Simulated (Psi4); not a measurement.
# BLYP/def2-TZVP run of CH5O+ (SMILES C[OH2+])

Aim: the energy change on altering one bond length of CH5O+ at BLYP/def2-TZVP, from 2 runs. 

The results are computed with Psi4 1.11.

1 further run of the same task is left out (set aside as unsound or not needed).

### Step 1. The structure to begin with

The species is CH5O+ (7 atoms), meant as a singlet with charge +1. As SMILES, `C[OH2+]`. The shape is that of a PBE0-D4/def2-TZVP optimisation.

Bond lengths: C1–O2 1.498 Å, C1–H3 1.086 Å, C1–H4 1.086 Å, C1–H5 1.087 Å, O2–H6 0.974 Å, O2–H7 0.974 Å. Angles: C1–O2–H6 114.4°, C1–O2–H7 114.4°, O2–C1–H3 104.9°, O2–C1–H4 104.9°, O2–C1–H5 108.6°, H6–O2–H7 110.3°, H3–C1–H4 111.4°, H3–C1–H5 113.1°, H4–C1–H5 113.1°.

### Step 2. Energy and gradient at BLYP/def2-TZVP

File calc.inp:

```
memory 1600 MB

molecule {
  1 1
  C     -0.58619304    -0.83828251    -0.62946777
  O      0.58449229     0.96130368     1.21547184
  H     -0.02532233    -2.70174144     0.02192082
  H     -2.60914486    -0.55293386    -0.43463701
  H      0.11319459    -0.39703146    -2.50993424
  H      0.11130487     2.72196151     0.96413827
  H      2.41166848     0.80672408     1.37250808
  units au
  symmetry c1
}

set basis def2-TZVP
set reference rks
set puream true
set e_convergence 1e-09
set d_convergence 1e-08
set scf_type pk
set dft_radial_points 99
set dft_spherical_points 590

gradient('blyp')
print_variables()
```

Launch:

```sh
psi4 calc.inp calc.out -n 1
```

calc.out:

```text
[...]
  Running in c1 symmetry.
[...]
  Nuclear repulsion =   46.000043810467659
[...]
  Multiplicity = 1
[...]
  Nalpha       = 9
  Nbeta        = 9
[...]
    Number of basis functions: 92
[...]
   @RKS iter   1:  -115.81477758159402    1.09201e-01   7.75318e-03 DIIS/ADIIS
[...]
   @RKS iter  10:  -116.02776303206738   -1.79057e-12   3.29427e-09 DIIS
[...]
    Orbital Energies [Eh]
    ---------------------
    Doubly Occupied:
       1A    -19.157807     2A    -10.210387     3A     -1.304444
       4A     -0.911043     5A     -0.843002     6A     -0.729549
       7A     -0.672669     8A     -0.607368     9A     -0.572082
[...]
  @RKS Final Energy:  -116.02776303206738
   => Energetics <=
    Nuclear Repulsion Energy =             46.0000438104676590
    One-Electron Energy =                -242.8507675560076393
    Two-Electron Energy =                  96.3885564173750424
    DFT Exchange-Correlation Energy =     -15.5655957039024244
    Empirical Dispersion Energy =           0.0000000000000000
    VV10 Nonlocal Energy =                  0.0000000000000000
    Total Energy =                       -116.0277630320673836
[...]
 Multipole Moments:
 ------------------------------------------------------------------------------------
     Multipole            Electronic (a.u.)      Nuclear  (a.u.)        Total (a.u.)
 ------------------------------------------------------------------------------------
 L = 1.  Multiply by 2.5417464519 to convert [e a0] to [Debye]
 Dipole X            :          0.6535743           -0.1717733            0.4818011
 Dipole Y            :          1.0094751           -0.4488828            0.5605924
 Dipole Z            :          1.0522026           -1.1367621           -0.0845595
 Magnitude           :                                                    0.7440070
[...]
  -Total Gradient:
     Atom            X                  Y                   Z
    ------   -----------------  -----------------  -----------------
       1        0.005256430480     0.008036979834     0.008241236041
       2        0.001433677738    -0.000438589931    -0.010273636828
       3       -0.000811277243     0.003214933923    -0.000857050241
       4        0.003378983467    -0.000296141113    -0.000104874669
       5       -0.000866046545    -0.000319429223     0.003412756351
       6        0.002638784153    -0.010793669982     0.001004274196
       7       -0.011030515254     0.000595857771    -0.001423196427
[...]
```

It took 11 s on 1 thread of AMD EPYC 9R45 (Zen 5), shared host; peak memory 0.86 GiB.

### Step 3. The distorted shape

File ch5o.xyz:

```xyz
7
CH5O
C     -0.793691    -0.402697    -0.374654
O     -0.174191     0.549603     0.601646
H     -0.496891    -1.388797    -0.029954
H     -1.864191    -0.251697    -0.271554
H     -0.423591    -0.169197    -1.369754
H     -0.424591     1.481303     0.468646
H      1.276200     0.426900     0.726300
```

File job.py:

```python
import psi4

psi4.set_memory('1600 MB')
psi4.set_num_threads(1)
psi4.core.set_output_file('run.log', False)

with open('ch5o.xyz') as f:
    atoms = ''.join(f.readlines()[2:])
m = psi4.geometry('1 1\n' + atoms + 'symmetry c1\nno_reorient\nno_com')

psi4.set_options({
    'basis': 'def2-TZVP',
    'puream': True,
    'e_convergence': 1e-09,
    'd_convergence': 1e-08,
    'scf_type': 'pk',
    'dft_radial_points': 99,
    'dft_spherical_points': 590,
})

result = psi4.gradient('BLYP')
print('gradient / Eh bohr^-1')
print(result.np.round(6))
for k, v in sorted(psi4.core.scalar_variables().items()):
    print(f'{k:45s} {v:18.10f}')
```

Launch:

```sh
python job.py
```

run.log:

```text
[...]
  Running in c1 symmetry.
[...]
  Nuclear repulsion =   44.174417254485078
[...]
  Multiplicity = 1
[...]
  Nalpha       = 9
  Nbeta        = 9
[...]
    Number of basis functions: 92
[...]
   @RKS iter   1:  -115.68543956737776    8.13357e-02   8.25083e-03 ADIIS/DIIS
[...]
   @RKS iter  11:  -115.95733301861492   -1.57598e-11   7.56841e-09 DIIS
[...]
    Orbital Energies [Eh]
    ---------------------
    Doubly Occupied:
       1A    -19.143450     2A    -10.198252     3A     -1.242323
       4A     -0.884764     5A     -0.755962     6A     -0.694022
       7A     -0.649178     8A     -0.590779     9A     -0.549527
[...]
  @RKS Final Energy:  -115.95733301861492
   => Energetics <=
    Nuclear Repulsion Energy =             44.1744172544850784
    One-Electron Energy =                -239.7460519705527986
    Two-Electron Energy =                  95.0517191087771494
    DFT Exchange-Correlation Energy =     -15.4374174113243594
    Empirical Dispersion Energy =           0.0000000000000000
    VV10 Nonlocal Energy =                  0.0000000000000000
    Total Energy =                       -115.9573330186149178
[...]
 Multipole Moments:
 ------------------------------------------------------------------------------------
     Multipole            Electronic (a.u.)      Nuclear  (a.u.)        Total (a.u.)
 ------------------------------------------------------------------------------------
 L = 1.  Multiply by 2.5417464519 to convert [e a0] to [Debye]
 Dipole X            :         15.3628709          -15.2854995            0.0773714
 Dipole Y            :         -3.1731326            3.9290316            0.7558990
 Dipole Z            :         -3.7060964            3.9475018            0.2414055
 Magnitude           :                                                    0.7972743
[...]
  -Total Gradient:
     Atom            X                  Y                   Z
    ------   -----------------  -----------------  -----------------
       1       -0.006614652622     0.001224106283     0.004961761990
       2       -0.088410579867     0.021569664355    -0.022460281979
       3       -0.000024541226     0.003211015985    -0.000307720947
       4        0.005594329036    -0.002115503946    -0.001279514656
       5        0.000818243385     0.000919441599     0.004180810289
       6       -0.003757418239    -0.012270138020     0.004569115252
       7        0.092394521276    -0.012538480521     0.010336140329
[...]
```

The script printed:

```text
gradient / Eh bohr^-1
[[-6.6150e-03  1.2240e-03  4.9620e-03]
 [-8.8411e-02  2.1570e-02 -2.2460e-02]
 [-2.5000e-05  3.2110e-03 -3.0800e-04]
 [ 5.5940e-03 -2.1160e-03 -1.2800e-03]
 [ 8.1800e-04  9.1900e-04  4.1810e-03]
 [-3.7570e-03 -1.2270e-02  4.5690e-03]
 [ 9.2395e-02 -1.2538e-02  1.0336e-02]]
CURRENT ENERGY                                   -115.9573330186
CURRENT REFERENCE ENERGY                         -115.9573330186
DD SOLVATION ENERGY                                 0.0000000000
DFT FUNCTIONAL TOTAL ENERGY                      -115.9573330186
DFT TOTAL ENERGY                                 -115.9573330186
DFT VV10 ENERGY                                     0.0000000000
DFT XC ENERGY                                     -15.4374174113
GRID ELECTRONS ALPHA                                9.0000000726
GRID ELECTRONS BETA                                 9.0000000726
GRID ELECTRONS TOTAL                               18.0000001451
NUCLEAR REPULSION ENERGY                           44.1744172545
ONE-ELECTRON ENERGY                              -239.7460519706
PCM POLARIZATION ENERGY                             0.0000000000
PE ENERGY                                           0.0000000000
SCF ITERATION ENERGY                             -115.9573330186
SCF ITERATIONS                                     11.0000000000
SCF TOTAL ENERGY                                 -115.9573330186
TWO-ELECTRON ENERGY                                95.0517191088
XC GRID RADIAL POINTS                              99.0000000000
XC GRID SPHERICAL POINTS                          590.0000000000
XC GRID TOTAL POINTS                           391604.0000000000
```

Run time: 11 s. Hardware: 1 thread of AMD EPYC 9R45 (Zen 5), shared host; peak memory 0.85 GiB.

### Step 4. Summary of results

Level: BLYP/def2-TZVP.

```
                                                         quantity          value
                                        first shape: total energy  -116.02776 Eh
                                         first shape: HOMO energy      -15.57 eV
                                         first shape: LUMO energy       -7.43 eV
                                       first shape: HOMO–LUMO gap        8.13 eV
                            first shape: largest force on an atom     0.651 eV/Å
                                    distorted shape: total energy  -115.95733 Eh
                                     distorted shape: HOMO energy      -14.95 eV
                                     distorted shape: LUMO energy      -10.83 eV
                                   distorted shape: HOMO–LUMO gap        4.12 eV
                        distorted shape: largest force on an atom     4.824 eV/Å
energy change with the O2–H7 bond stretched from 0.974 to 1.461 Å       1.916 eV
```

In words: With the O2–H7 bond stretched from 0.974 to 1.461 Å the energy rises by 1.92 eV (185 kJ/mol). The first shape isn't relaxed at this level, so the change isn't measured from a minimum. The largest force (first shape) is 0.65 eV/Å: the shape isn't a stationary point for this species at this level.
